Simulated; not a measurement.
# Molecular dynamics of CH5B

Input:

```yaml
crystal:
  periodic: [false, false, false]
  atoms:
    - { symbol: B, position_ang: [-0.353442, 0.061339, 0.467172] }
    - { symbol: H, position_ang: [0.771741, 0.296855, 1.025655] }
    - { symbol: C, position_ang: [1.73163, 0.018444, 0.102167] }
    - { symbol: H, position_ang: [1.827163, -1.026488, -0.178268] }
    - { symbol: H, position_ang: [1.758559, 0.677789, -0.760569] }
    - { symbol: H, position_ang: [2.492777, 0.297649, 0.829356] }
    - { symbol: H, position_ang: [-0.477426, -0.325686, -0.650613] }
basis:
  gaussian: { orbitals: def2-mTZVP }
hamiltonian:
  xc: b3lyp
md:
  timestep: 0.5
  n_steps: 200
  ensemble: nve
  temperature: 300.0
  initial_velocities: maxwell_boltzmann
  seed: 7632
```

Launched with:

```bash
$ dft run input.yaml --threads 1 --pin off --max-ram 2048MiB --backend cpu --events-out ev --progress --plain --runs-dir out
```

It starts at the highest image of a converged band. Of that band: Neighbouring images differ by up to 2.7 eV, so the band resolves the path poorly. A vibrational analysis at the climbing image gives one clearly imaginary mode, 1079i cm⁻¹: a first-order saddle point.

Output, in part (one step line in 4, the closing report, with atoms numbered from 0):

```
md step     0: t =     0.00 fs  T =   300.0 K  F+E_penalty+E_count = -1790.78335863 eV  E_kin = 0.193890 eV  conserved = -1790.58946863 eV  (22 SCF iters)
md step     4: t =     2.00 fs  T =   188.6 K  F+E_penalty+E_count = -1790.70996023 eV  E_kin = 0.121913 eV  conserved = -1790.58804703 eV  (24 SCF iters)
md step     8: t =     4.00 fs  T =   192.4 K  F+E_penalty+E_count = -1790.71295634 eV  E_kin = 0.124364 eV  conserved = -1790.58859280 eV  (22 SCF iters)
md step    12: t =     6.00 fs  T =   201.6 K  F+E_penalty+E_count = -1790.71930700 eV  E_kin = 0.130275 eV  conserved = -1790.58903198 eV  (23 SCF iters)
md step    16: t =     8.00 fs  T =   101.0 K  F+E_penalty+E_count = -1790.65309725 eV  E_kin = 0.065279 eV  conserved = -1790.58781860 eV  (22 SCF iters)
md step    20: t =    10.00 fs  T =   185.9 K  F+E_penalty+E_count = -1790.70919908 eV  E_kin = 0.120135 eV  conserved = -1790.58906403 eV  (22 SCF iters)
md step    24: t =    12.00 fs  T =   164.7 K  F+E_penalty+E_count = -1790.69489887 eV  E_kin = 0.106448 eV  conserved = -1790.58845047 eV  (23 SCF iters)
md step    28: t =    14.00 fs  T =   189.1 K  F+E_penalty+E_count = -1790.71010486 eV  E_kin = 0.122191 eV  conserved = -1790.58791357 eV  (23 SCF iters)
md step    32: t =    16.00 fs  T =   429.7 K  F+E_penalty+E_count = -1790.86612004 eV  E_kin = 0.277700 eV  conserved = -1790.58842021 eV  (23 SCF iters)
md step    36: t =    18.00 fs  T =   825.0 K  F+E_penalty+E_count = -1791.11976078 eV  E_kin = 0.533225 eV  conserved = -1790.58653536 eV  (23 SCF iters)
md step    40: t =    20.00 fs  T =  1966.7 K  F+E_penalty+E_count = -1791.85783878 eV  E_kin = 1.271060 eV  conserved = -1790.58677834 eV  (24 SCF iters)
md step    44: t =    22.00 fs  T =  3846.5 K  F+E_penalty+E_count = -1793.07646796 eV  E_kin = 2.485971 eV  conserved = -1790.59049688 eV  (23 SCF iters)
md step    48: t =    24.00 fs  T =  5418.0 K  F+E_penalty+E_count = -1794.09706570 eV  E_kin = 3.501651 eV  conserved = -1790.59541499 eV  (22 SCF iters)
md step    52: t =    26.00 fs  T =  5465.3 K  F+E_penalty+E_count = -1794.12744869 eV  E_kin = 3.532214 eV  conserved = -1790.59523454 eV  (22 SCF iters)
md step    56: t =    28.00 fs  T =  4064.2 K  F+E_penalty+E_count = -1793.21844640 eV  E_kin = 2.626709 eV  conserved = -1790.59173714 eV  (22 SCF iters)
md step    60: t =    30.00 fs  T =  2393.5 K  F+E_penalty+E_count = -1792.13596211 eV  E_kin = 1.546935 eV  conserved = -1790.58902679 eV  (23 SCF iters)
md step    64: t =    32.00 fs  T =  1375.1 K  F+E_penalty+E_count = -1791.47847378 eV  E_kin = 0.888747 eV  conserved = -1790.58972691 eV  (23 SCF iters)
md step    68: t =    34.00 fs  T =  1111.2 K  F+E_penalty+E_count = -1791.30364238 eV  E_kin = 0.718165 eV  conserved = -1790.58547730 eV  (25 SCF iters)
md step    72: t =    36.00 fs  T =  3132.1 K  F+E_penalty+E_count = -1792.61533878 eV  E_kin = 2.024264 eV  conserved = -1790.59107442 eV  (24 SCF iters)
md step    76: t =    38.00 fs  T =  5188.3 K  F+E_penalty+E_count = -1793.95827004 eV  E_kin = 3.353222 eV  conserved = -1790.60504776 eV  (24 SCF iters)
md step    80: t =    40.00 fs  T =  4906.2 K  F+E_penalty+E_count = -1793.76460941 eV  E_kin = 3.170870 eV  conserved = -1790.59373939 eV  (21 SCF iters)
md step    84: t =    42.00 fs  T =  4245.4 K  F+E_penalty+E_count = -1793.33886631 eV  E_kin = 2.743798 eV  conserved = -1790.59506850 eV  (23 SCF iters)
md step    88: t =    44.00 fs  T =  2279.2 K  F+E_penalty+E_count = -1792.06052467 eV  E_kin = 1.473030 eV  conserved = -1790.58749491 eV  (23 SCF iters)
md step    92: t =    46.00 fs  T =  1402.0 K  F+E_penalty+E_count = -1791.49248812 eV  E_kin = 0.906111 eV  conserved = -1790.58637733 eV  (23 SCF iters)
md step    96: t =    48.00 fs  T =  1869.7 K  F+E_penalty+E_count = -1791.80380872 eV  E_kin = 1.208398 eV  conserved = -1790.59541064 eV  (23 SCF iters)
md step   100: t =    50.00 fs  T =  1781.0 K  F+E_penalty+E_count = -1791.73091935 eV  E_kin = 1.151066 eV  conserved = -1790.57985351 eV  (24 SCF iters)
md step   104: t =    52.00 fs  T =  4836.9 K  F+E_penalty+E_count = -1793.73690278 eV  E_kin = 3.126076 eV  conserved = -1790.61082701 eV  (22 SCF iters)
md step   108: t =    54.00 fs  T =  4081.7 K  F+E_penalty+E_count = -1793.22627303 eV  E_kin = 2.637981 eV  conserved = -1790.58829178 eV  (22 SCF iters)
md step   112: t =    56.00 fs  T =  4638.5 K  F+E_penalty+E_count = -1793.61301375 eV  E_kin = 2.997871 eV  conserved = -1790.61514300 eV  (23 SCF iters)
md step   116: t =    58.00 fs  T =  3411.5 K  F+E_penalty+E_count = -1792.79389615 eV  E_kin = 2.204837 eV  conserved = -1790.58905876 eV  (21 SCF iters)
md step   120: t =    60.00 fs  T =  2210.3 K  F+E_penalty+E_count = -1792.01460110 eV  E_kin = 1.428494 eV  conserved = -1790.58610695 eV  (21 SCF iters)
md step   124: t =    62.00 fs  T =  2649.4 K  F+E_penalty+E_count = -1792.30481611 eV  E_kin = 1.712324 eV  conserved = -1790.59249226 eV  (23 SCF iters)
md step   128: t =    64.00 fs  T =  2202.5 K  F+E_penalty+E_count = -1792.02639242 eV  E_kin = 1.423496 eV  conserved = -1790.60289674 eV  (25 SCF iters)
md step   132: t =    66.00 fs  T =  2589.7 K  F+E_penalty+E_count = -1792.26767585 eV  E_kin = 1.673712 eV  conserved = -1790.59396407 eV  (22 SCF iters)
md step   136: t =    68.00 fs  T =  5128.6 K  F+E_penalty+E_count = -1793.91715837 eV  E_kin = 3.314618 eV  conserved = -1790.60254036 eV  (22 SCF iters)
md step   140: t =    70.00 fs  T =  3587.2 K  F+E_penalty+E_count = -1792.91043406 eV  E_kin = 2.318404 eV  conserved = -1790.59203017 eV  (23 SCF iters)
md step   144: t =    72.00 fs  T =  3081.3 K  F+E_penalty+E_count = -1792.59140406 eV  E_kin = 1.991476 eV  conserved = -1790.59992842 eV  (22 SCF iters)
md step   148: t =    74.00 fs  T =  2874.2 K  F+E_penalty+E_count = -1792.44818504 eV  E_kin = 1.857594 eV  conserved = -1790.59059112 eV  (21 SCF iters)
md step   152: t =    76.00 fs  T =  2421.1 K  F+E_penalty+E_count = -1792.15249068 eV  E_kin = 1.564741 eV  conserved = -1790.58775011 eV  (22 SCF iters)
md step   156: t =    78.00 fs  T =  2670.7 K  F+E_penalty+E_count = -1792.32774202 eV  E_kin = 1.726093 eV  conserved = -1790.60164903 eV  (23 SCF iters)
md step   160: t =    80.00 fs  T =  1323.7 K  F+E_penalty+E_count = -1791.42568029 eV  E_kin = 0.855499 eV  conserved = -1790.57018151 eV  (24 SCF iters)
md step   164: t =    82.00 fs  T =  4659.8 K  F+E_penalty+E_count = -1793.62023615 eV  E_kin = 3.011647 eV  conserved = -1790.60858900 eV  (22 SCF iters)
md step   168: t =    84.00 fs  T =  5270.5 K  F+E_penalty+E_count = -1794.00853761 eV  E_kin = 3.406329 eV  conserved = -1790.60220894 eV  (23 SCF iters)
md step   172: t =    86.00 fs  T =  3492.1 K  F+E_penalty+E_count = -1792.83895769 eV  E_kin = 2.256946 eV  conserved = -1790.58201186 eV  (22 SCF iters)
md step   176: t =    88.00 fs  T =  3094.5 K  F+E_penalty+E_count = -1792.59565626 eV  E_kin = 2.000000 eV  conserved = -1790.59565621 eV  (24 SCF iters)
md step   180: t =    90.00 fs  T =  2150.8 K  F+E_penalty+E_count = -1791.97526817 eV  E_kin = 1.390045 eV  conserved = -1790.58522339 eV  (23 SCF iters)
md step   184: t =    92.00 fs  T =  2971.4 K  F+E_penalty+E_count = -1792.51110837 eV  E_kin = 1.920425 eV  conserved = -1790.59068340 eV  (22 SCF iters)
md step   188: t =    94.00 fs  T =  3955.6 K  F+E_penalty+E_count = -1793.15502151 eV  E_kin = 2.556518 eV  conserved = -1790.59850341 eV  (23 SCF iters)
md step   192: t =    96.00 fs  T =  3961.5 K  F+E_penalty+E_count = -1793.15145036 eV  E_kin = 2.560291 eV  conserved = -1790.59115975 eV  (23 SCF iters)
md step   196: t =    98.00 fs  T =  3556.2 K  F+E_penalty+E_count = -1792.89552742 eV  E_kin = 2.298378 eV  conserved = -1790.59714944 eV  (24 SCF iters)
md step   200: t =   100.00 fs  T =  2577.6 K  F+E_penalty+E_count = -1792.25549379 eV  E_kin = 1.665913 eV  conserved = -1790.58958085 eV  (25 SCF iters)
Total energy: -1792.25573186 eV, -65.8641833112 hartree
Atom 0 at    -0.081924     0.093741     0.584113 Å, force     6.175884    -1.115994    -9.675782 eV/Å
Atom 1 at    -0.509610     0.096132     1.539771 Å, force    -2.279724     0.161544     4.117872 eV/Å
Atom 2 at     1.589179     0.011537    -0.009172 Å, force    -0.354653     0.269082     4.842827 eV/Å
Atom 3 at     1.589091    -1.091313    -0.145826 Å, force     0.456921     0.412270    -0.064294 eV/Å
Atom 4 at     1.727758     0.503257    -0.929474 Å, force    -0.057069     0.456219    -1.178602 eV/Å
Atom 5 at     2.443071     0.339685     0.689490 Å, force    -0.955918    -0.717030    -0.871203 eV/Å
Atom 6 at    -0.091916    -0.192819    -0.815820 Å, force    -2.985442     0.533910     2.829181 eV/Å
Dipole moment:    -0.006845     0.028517     0.109788 e Å
```

All steps were run. The conserved energy stayed within 4.7 meV per atom of its start (net change -0.016 meV per atom), so there is no drift, though single steps change it by up to 26 meV in the whole system, a sign of fast motions only just resolved. The kinetic energy rose, since the run started high on the potential surface and went downhill. A run of 0.1 ps of so small a system gives no equilibrium averages. The orbitals stay closed-shell, which can raise the energy where a bond breaks towards radicals; this wasn't checked here.

Between its relaxed ends the band would form H2–C3 and break B1–H2, B1–C3. These pairs go: H2–C3 1.36 → 2.61 Å, B1–H2 1.28 → 1.05 Å, B1–C3 2.12 → 1.78 Å. In the last frame they stand as before the step (other bonds may differ from the relaxed reactants and products). These pairs come and go: their bonding changes 13 times, last at 94 of 100 fs, so the outcome isn't settled. It ends as one piece, CH5B. Pairs count as bonded within 1.25 times the sum of covalent radii (0.12 Å more for H–H).

Last frame:

```xyz
7
Properties=species:S:1:pos:R:3
B -0.082 0.094 0.584
H -0.510 0.096 1.540
C 1.589 0.011 -0.009
H 1.589 -1.091 -0.146
H 1.728 0.503 -0.929
H 2.443 0.340 0.690
H -0.092 -0.193 -0.816
```

Run time: 3.6 min on 1 thread of Arm Neoverse V1, on a shared host, peak memory 0.089 GiB.
